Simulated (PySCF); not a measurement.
Gas-phase reaction: 2 HCHO (formaldehyde) → CH3COOH

Method: PySCF energies plus ideal-gas RRHO corrections (1 bar). Table values come from the NASA 1993 polynomials. † marks an energy on the PBE0/def2-TZVP geometry and frequencies; other levels use their own. All species are closed-shell singlets.

```tsv
level	ΔH°(298 K), kJ
table	-215.1
BLYP/def2-TZVP†	-176.3
M06-2X/def2-TZVP†	___
PBE/def2-SVP	-227.4
PBE0/def2-SVP†	___
r2SCAN/def2-TZVP†	-230.8
LDA/def2-TZVP†	___
```

Q: Some entries are withheld; supply them.

A: 
- M06-2X/def2-TZVP†, ΔH°(298 K), kJ: -220.5
- PBE0/def2-SVP†, ΔH°(298 K), kJ: -241.2
- LDA/def2-TZVP†, ΔH°(298 K), kJ: -283.7
